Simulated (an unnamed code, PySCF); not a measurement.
Reaction: SiO (SMILES [O+]#[Si-]) → SiO+ (parent SMILES [O+]#[Si-], doublet) + e-
Each species at its own B3LYP-D3(BJ)/def2-TZVP minimum (unnamed code).

Total energies in hartree (unnamed code). Radicals and triplets start from unrestricted determinants; spin-orbit coupling is neglected. Cores are frozen in correlated methods. No relativity. The T1 diagnostic of OSi ([O+]#[Si-], singlet) reaches 0.030 in the sets run. The UHF reference of OSi+ (parent SMILES [O+]#[Si-], doublet) is spin-contaminated (<S^2> up to 0.05 over the pure value in the sets run). The determinant of OSi+ (parent SMILES [O+]#[Si-], doublet) is a saddle point of the SCF energy; a lower one exists, which strains HF and MP2.

```csv
species,HF/cc-pV(T+d)Z,CCSD(T)/cc-pV(T+d)Z,HF/cc-pV(Q+d)Z,CCSD(T)/cc-pV(Q+d)Z,CCSDT(Q)/cc-pV(Q+d)Z
"1: SiO (oxosilicon, SMILES [Si-]#[O+])",-363.84295,-364.19893,-363.85217,-364.23098,-364.23278
"2: SiO+ (parent SMILES [O+]#[Si-], doublet)",-363.46174,-363.77754,-363.47058,-363.80607,-363.81062
```

Work out the adiabatic ionisation energy (0 K, zero-point energies from PySCF's Hessians at B3LYP-D3(BJ)/def2-TZVP) in eV: take Hartree-Fock from cc-pV(Q+d)Z, extrapolate the CCSD(T) correlation energy as X^-3 (X = 3, 4), and add CCSDT(Q) - CCSD(T) in cc-pV(Q+d)Z. The further terms named in the bracket sum to -0.00026 hartree. 1 hartree = 27.211 eV.


Species 1: correlation (64·(-0.37881) - 27·(-0.35598))/37 = -0.39547; step -0.00180; E1 = -363.85217 + (-0.39547) + (-0.00180) = -364.24944
Species 2: correlation (64·(-0.33549) - 27·(-0.31580))/37 = -0.34986; step -0.00455; E2 = -363.47058 + (-0.34986) + (-0.00455) = -363.82499
-1·E1 +1·E2 -0.00026 = 0.42419 hartree = 11.54 eV. Measured: 11.49 eV (CCCBDB table in ASE). The composite differs from it by +0.05 eV; core, relativistic and spin-orbit terms are not in it.
